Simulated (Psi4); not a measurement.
# C3H5Cl (allyl chloride) at HF/STO-3G

What is the vertical singlet–triplet gap of C3H5Cl (allyl chloride) at HF/STO-3G? 

Program for the calculation: Psi4 1.11.

1 further run of the same task is left out (set aside as unsound or not needed).

**1. The molecule**

C3H5Cl has 9 atoms, charge 0, and is taken as a singlet. SMILES: `C=CCCl`. The coordinates come from a PBE0-D4/def2-TZVP relaxation. This is one conformer, not always the lowest.

Bond lengths: C1–C2 1.325 Å, C2–C3 1.483 Å, C3–Cl4 1.795 Å, C1–H5 1.083 Å, C1–H6 1.085 Å, C2–H7 1.087 Å, C3–H8 1.089 Å, C3–H9 1.090 Å. Some angles: C1–C2–C3 123.4°, C2–C3–Cl4 111.0°, C1–C2–H7 120.5°, C3–C2–H7 116.1°, C2–C1–H5 121.5°, C2–C1–H6 121.4°, C2–C3–H8 111.7°, C2–C3–H9 111.8°, Cl4–C3–H8 107.1°, Cl4–C3–H9 105.6°.

**2. Energy and gradient at HF/STO-3G**

Input file job.in:

```
memory 2.2 GB

molecule mol {
  C     -0.295350     1.315190    -0.447700
  C      0.370210     0.171280    -0.388240
  C      0.080190    -0.891510     0.604460
  Cl    -0.392790    -2.419870    -0.209260
  H     -0.044240     2.079040    -1.173800
  H     -1.115830     1.528620     0.230150
  H      1.180420    -0.031190    -1.083310
  H     -0.740340    -0.613990     1.264520
  H      0.957740    -1.137570     1.203200
  symmetry c1
  no_reorient
  no_com
}

set {
  basis STO-3G
  puream true
  e_convergence 1e-09
  d_convergence 1e-08
  scf_type pk
}

result, w = gradient('hf', return_wfn=True)
oeprop(w, 'MAYER_INDICES', 'WIBERG_LOWDIN_INDICES', 'DIPOLE')
print_variables()
```

Run with:

```sh
$ psi4 job.in job.out -n 1
```

job.out:

```text
[...]
  Running in c1 symmetry.
[...]
  Nuclear repulsion =  144.034804861349699
[...]
  Multiplicity = 1
[...]
  Nalpha       = 20
  Nbeta        = 20
[...]
    Number of basis functions: 29
[...]
   @RHF iter   1:  -569.61381362494581   -2.61534e+00   7.93428e-03 ADIIS/DIIS
[...]
   @RHF iter  10:  -569.65780445576468   -3.63798e-12   6.05054e-09 DIIS
[...]
    Orbital Energies [Eh]
    ---------------------
    Doubly Occupied:
       1A   -103.674380     2A    -11.130010     3A    -11.053919
       4A    -11.042043     5A    -10.359296     6A     -7.803396
       7A     -7.797866     8A     -7.797825     9A     -1.090029
      10A     -0.996165    11A     -0.862008    12A     -0.742338
      13A     -0.636640    14A     -0.586804    15A     -0.551318
      16A     -0.489785    17A     -0.479488    18A     -0.378936
      19A     -0.374556    20A     -0.333715
[...]
  @RHF Final Energy:  -569.65780445576468
   => Energetics <=
    Nuclear Repulsion Energy =            144.0348048613496985
    One-Electron Energy =               -1071.0241839347445421
    Two-Electron Energy =                 357.3315746176301673
    Total Energy =                       -569.6578044557646763
[...]
  -Total Gradient:
     Atom            X                  Y                   Z
    ------   -----------------  -----------------  -----------------
       1       -0.010572900494     0.020928921520    -0.001534098960
       2        0.004481242987    -0.042991135309     0.020731652077
       3        0.000787022400     0.007950544372    -0.023440062489
       4        0.006137327465     0.017430317302     0.008769332367
       5        0.001477950382     0.000550531554    -0.001297812165
       6       -0.002333207086    -0.001292094137     0.002226894996
       7        0.001447880589    -0.000173486810    -0.002467138152
       8       -0.000690392341    -0.000839361399    -0.001169368621
       9       -0.000734923897    -0.001564237130    -0.001819399056
[...]
 Multipole Moments:
 ------------------------------------------------------------------------------------
     Multipole            Electronic (a.u.)      Nuclear  (a.u.)        Total (a.u.)
 ------------------------------------------------------------------------------------
 L = 1.  Multiply by 2.5417464519 to convert [e a0] to [Debye]
 Dipole X            :         10.6546449          -10.4112193            0.2434256
 Dipole Y            :         68.4134195          -67.5447077            0.8687118
 Dipole Z            :          8.8898203           -8.5142366            0.3755836
 Magnitude           :                                                    0.9772304
[...]
```

Run time: 3.9 s. Hardware: 1 thread of Intel Xeon Platinum 8259CL at 2.50GHz (Skylake/Cascade Lake), shared host; peak memory 0.18 GiB.

**3. The triplet, same level**

Input file c3h5cl.py:

```python
import psi4

psi4.set_memory('2200 MB')
psi4.set_num_threads(1)
psi4.set_output_file('run.log', False)

molecule = psi4.geometry("""
0 3
C     -0.295350     1.315190    -0.447700
C      0.370210     0.171280    -0.388240
C      0.080190    -0.891510     0.604460
Cl    -0.392790    -2.419870    -0.209260
H     -0.044240     2.079040    -1.173800
H     -1.115830     1.528620     0.230150
H      1.180420    -0.031190    -1.083310
H     -0.740340    -0.613990     1.264520
H      0.957740    -1.137570     1.203200
symmetry c1
no_reorient
no_com
""")

psi4.set_options({
    'reference': 'uhf',
    'puream': True,
    'e_convergence': 1e-09,
    'd_convergence': 1e-08,
    'scf_type': 'pk',
    'maxiter': 100,
})

E, wfn = psi4.gradient('hf/STO-3G', return_wfn=True)
print('gradient / Eh bohr^-1')
print(E.np.round(6))
print(f'energy = {wfn.energy():.10f} Eh')
```

Run with:

```sh
$ python c3h5cl.py
```

run.log (excerpt; [...] marks lines left out):

```text
[...]
  Running in c1 symmetry.
[...]
  Nuclear repulsion =  144.034804861349699
[...]
  Multiplicity = 3
[...]
  Nalpha       = 21
  Nbeta        = 19
[...]
    Number of basis functions: 29
[...]
   @UHF iter   1:  -569.44655879737661   -2.44809e+00   7.81583e-03 DIIS/ADIIS
[...]
   @UHF iter  14:  -569.52672479232297   -1.36424e-12   7.76407e-09 DIIS
[...]
   @S^2 Observed:                2.023949060E+00
[...]
  @UHF Final Energy:  -569.52672479232297
   => Energetics <=
    Nuclear Repulsion Energy =            144.0348048613496985
    One-Electron Energy =               -1070.9386627808335106
    Two-Electron Energy =                 357.3771331271608460
    Total Energy =                       -569.5267247923229661
  UHF NO Occupations:
  HONO-2 :   19  A 1.9954753
  HONO-1 :   20  A 1.0000000
[...]
 Multipole Moments:
 ------------------------------------------------------------------------------------
     Multipole            Electronic (a.u.)      Nuclear  (a.u.)        Total (a.u.)
 ------------------------------------------------------------------------------------
 L = 1.  Multiply by 2.5417464519 to convert [e a0] to [Debye]
 Dipole X            :         10.6757105          -10.4112193            0.2644911
 Dipole Y            :         68.4199685          -67.5447077            0.8752609
 Dipole Z            :          8.8720718           -8.5142366            0.3578352
 Magnitude           :                                                    0.9818774
[...]
  -Total Gradient:
     Atom            X                  Y                   Z
    ------   -----------------  -----------------  -----------------
       1        0.150354113810    -0.255547244956     0.013027517103
       2       -0.155252290356     0.235360070277     0.000524399062
       3       -0.003912251979    -0.005184344977    -0.017464998887
       4        0.008184259451     0.023063101951     0.010152387003
       5        0.002252932135     0.002349972426    -0.003581721562
       6       -0.003803575670    -0.000465151106     0.004942217011
       7        0.003359282084     0.000221371689    -0.003568495354
       8       -0.000473300070    -0.000408669886    -0.001616339366
       9       -0.000709169399     0.000610894544    -0.002414965013
[...]
```

The script printed:

```text
gradient / Eh bohr^-1
[[ 1.50354e-01 -2.55547e-01  1.30280e-02]
 [-1.55252e-01  2.35360e-01  5.24000e-04]
 [-3.91200e-03 -5.18400e-03 -1.74650e-02]
 [ 8.18400e-03  2.30630e-02  1.01520e-02]
 [ 2.25300e-03  2.35000e-03 -3.58200e-03]
 [-3.80400e-03 -4.65000e-04  4.94200e-03]
 [ 3.35900e-03  2.21000e-04 -3.56800e-03]
 [-4.73000e-04 -4.09000e-04 -1.61600e-03]
 [-7.09000e-04  6.11000e-04 -2.41500e-03]]
energy = -569.5267247923 Eh
```

It took 3.9 s on 1 thread of Intel Xeon Platinum 8259CL at 2.50GHz (Skylake/Cascade Lake), shared host; peak memory 0.18 GiB.

**4. Outcome**

At HF/STO-3G:

| quantity | value |
| --- | --- |
| singlet: total energy | -569.65780 Eh |
| singlet: dipole moment | 2.48 D |
| singlet: HOMO energy | -9.08 eV |
| singlet: LUMO energy | 7.40 eV |
| singlet: HOMO–LUMO gap | 16.48 eV |
| singlet: largest force on an atom | 2.465 eV/Å |
| triplet: total energy | -569.52672 Eh |
| triplet: dipole moment | 2.50 D |
| triplet: HOMO energy (highest over α and β) | -5.68 eV |
| triplet: LUMO energy (lowest over α and β) | 4.13 eV |
| triplet: ⟨S²⟩ | 2.024 |
| triplet: largest force on an atom | 15.261 eV/Å |
| vertical energy of the triplet above the singlet | 3.567 eV |

**Reading.** At this shape the triplet lies 3.57 eV (344 kJ/mol) above the singlet. The largest force (singlet) is 2.47 eV/Å: the shape isn't a stationary point for this species at this level. In a minimal basis such a difference can be off by several eV, whatever the method.
